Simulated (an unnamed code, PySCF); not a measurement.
Molecule: CH₄BS₂ (charge 0, doublet). It need not be the lowest isomer of its formula. 
Geometry from a B3LYP-D3(BJ)/def2-TZVP (unnamed code) optimisation:
SMILES: SB([CH2])S
```xyz
8

C     -1.6157    -0.2397     0.9688
B     -0.3243    -0.0528     0.1974
S     -0.1751     1.4348    -0.8318
S      1.0501    -1.2346     0.2619
H     -2.4308     0.4742     0.9223
H     -1.8009    -1.0939     1.6101
H      1.0591     1.2305    -1.3235
H      0.4880    -2.1133     1.1090
```
Charge 0, spin multiplicity 2.


Property: enthalpy of formation at 298 K (from the atomisation energy, B3LYP-D3(BJ)/def2-TZVP harmonic zero-point and thermal terms from PySCF, and the atoms' enthalpies of formation in the G2/97 table, which holds older values for B and Si; no spin-orbit terms, and no core term in the frozen-core levels), in eV. Correlated levels leave the core frozen unless marked. Open shells are spin-unrestricted. No spin-orbit coupling. Non-relativistic. The coupled-cluster limit lacks core correlation, which all-electron functionals hold. CBS(X,Y): correlation extrapolated as X^-3; Hartree-Fock from the larger set.

| level | program | enthalpy of formation at 298 K (eV) |
|---|---|---|
| HF/6-31G* | unnamed code | 7.82 |
| HF/cc-pV(Q+d)Z | unnamed code | 7.49 |

**Question.** Estimate the value at CCSD(T)/CBS(aug-cc-pV(T+d)Z,aug-cc-pV(Q+d)Z) as computed with the unnamed code.

**Answer.** 0.35 eV, so HF/cc-pV(Q+d)Z differs from it by 7.14 eV.
